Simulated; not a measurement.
The input, for the program:

```yaml
crystal:
  periodic: [false, false, false]
  atoms:
    - {symbol: Co, position_ang: [0.000000, 0.000000, 0.000000]}
    - {symbol: F, position_ang: [0.000000, 0.000000, 1.775600]}
basis:
  gaussian: {orbitals: def2-SVP}
total_charge: 1
magnetization: {spin_polarized: true, initial_magnetization: 3}
hamiltonian: {xc: {name: PBE}}
output: {orbitals: {seedname: orbitals}}
```

```sh
$ dft run in.yaml --threads 1 --pin off --events-out ev --progress --plain --max-ram 2393MiB
```

Output:

```
534 factors; their error is unknown
mean field evaluation 1: about -40306.5169 eV, gradient 6.0e1 eV
mean field evaluation 2: about -40225.3699 eV, gradient 1.5e2 eV
mean field evaluation 4: about -40316.7305 eV, gradient 2.2e1 eV
mean field evaluation 8: about -40316.7305 eV, gradient 2.2e1 eV
mean field evaluation 16: about -40318.5557 eV, gradient 4.3e-4 eV
mean field evaluation 32: about -40318.3245 eV, gradient 1.2e-1 eV
mean field evaluation 64: about -40318.4106 eV, gradient 2.8e-5 eV
mean field evaluation 96: about -40318.4761 eV, gradient 2.5e-1 eV
mean field evaluation 128: about -40318.2990 eV, gradient 1.1e-6 eV
mean field evaluation 160: about -40318.5450 eV, gradient 4.1e-1 eV
mean field -40318.55569857 eV, -1481.6795930238 hartree, gradient 5.8e-6 eV, S^2 3.751880; 5 other end points of the search recorded, 0 dependent functions left out
reference -40318.55577988 eV, -1481.6795960118 hartree; 19, 16 occupied and 26, 29 virtual orbitals, 534 factors
Total energy: -40318.55577988 eV, -1481.6795960118 hartree
```

Ran on 1 thread of Arm Neoverse V2, shared host: 14 s wall, 0.16 GiB peak host memory.
